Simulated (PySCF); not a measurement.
A table of computed properties in which two entries of one column were swapped by mistake.

```csv
no.,species (SMILES),level of the electronic properties,HOMO energy,HOMO–LUMO gap,smallest rotational constant,dipole moment
1,Oc1ccccc1,wB97X-D/def2-SVPD,-8.37 eV,9.82 eV,0.448 GHz,1.32 D
2,CCO[Si@@H](C)/C=C/[SiH3],PBE0/pcSseg-1,-7.71 eV,7.05 eV,1.811 GHz,1.58 D
3,[SiH3]CC1=C[SiH2][C@H]2C[C@@H]1C2,PBE0/pcSseg-1,-6.81 eV,6.59 eV,0.689 GHz,1.06 D
4,CC#CC[C@H]1CC[SiH2][SiH2]1,PBE0/pcSseg-1,-7.14 eV,7.28 eV,0.622 GHz,0.73 D
5,Cc1cpc(Cl)pc1C,PBE0/pcSseg-1,-7.13 eV,5.01 eV,0.532 GHz,4.08 D
6,CC(C)(C)CCl,CAM-B3LYP/def2-SVPD,-9.71 eV,10.88 eV,1.739 GHz,2.06 D
7,C#Cc1cnnn1C,CAM-B3LYP/def2-SVPD,-8.53 eV,8.48 eV,1.330 GHz,4.45 D
8,CP(C)(=S)C1CC1,PBE0/def2-SVPD,-6.27 eV,6.64 eV,1.183 GHz,5.12 D
```

Geometries and rotational constants: GFN2-xTB. All species are isolated and taken at one optimised geometry, non-relativistic unless stated; the electronic structure was computed with PySCF and density fitting.

Dipoles, sizes and rotational constants follow the conformer. The torsions of the flexible species, by atom-mapped SMILES:
- `[OH:1][c:2]1[cH:3][cH:4][cH:5][cH:6][cH:7]1`: H–O1–C2–C3 180°
- `[CH3:1][CH2:2][O:3][Si@@H:4]([CH3:5])/[CH:6]=[CH:7]/[SiH3:8]`: C1–C2–O3–Si4 -175°, C2–O3–Si4–C5 60°, O3–Si4–C6–C7 -174°
- `[CH3:1][C:2]([CH3:3])([CH3:4])[CH2:5][Cl:6]`: C1–C2–C5–Cl6 180°
- `[CH3:1][P:2]([CH3:3])(=[S:4])[CH:5]1[CH2:6][CH2:7]1`: C1–P2–C5–C6 46°

The conformers of `[SiH3]CC1=C[SiH2][C@H]2C[C@@H]1C2` and `CC#CC[C@H]1CC[SiH2][SiH2]1` aren't listed.

Task: Which two entries changed places?

Result: The smallest rotational constant of rows 2 and 1. The true values are 0.448 GHz for `CCO[Si@@H](C)/C=C/[SiH3]` (22 atoms, 80 electrons) and 1.811 GHz for `Oc1ccccc1` (13 atoms, 50 electrons), the smallest and the largest in that column.

Task: Restore the column in rising order.

Result: row 2: 0.448 GHz, row 5: 0.532 GHz, row 4: 0.622 GHz, row 3: 0.689 GHz, row 8: 1.183 GHz, row 7: 1.330 GHz, row 6: 1.739 GHz, row 1: 1.811 GHz.

Task: Give the restored column in cm⁻¹.

Result: row 1: 0.0604 cm⁻¹, row 2: 0.0150 cm⁻¹, row 3: 0.0230 cm⁻¹, row 4: 0.0207 cm⁻¹, row 5: 0.0177 cm⁻¹, row 6: 0.0580 cm⁻¹, row 7: 0.0444 cm⁻¹, row 8: 0.0395 cm⁻¹.

Wall time of the runs: TDDFT wB97X-D/def2-SVPD (13 atoms), 21 s; TDDFT CAM-B3LYP/def2-SVPD (2 runs, 13 to 17 atoms), 39 s each; TDDFT PBE0/def2-SVPD (18 atoms), 44 s; PBE0/pcSseg-1 NMR shielding (4 runs, 16 to 23 atoms), 36 s to 3.3 min each. They ran on one thread of various Arm Neoverse and Intel Xeon processors (where recorded). This isn't a like-for-like benchmark. Some hosts were shared with other jobs, which can slow a run.
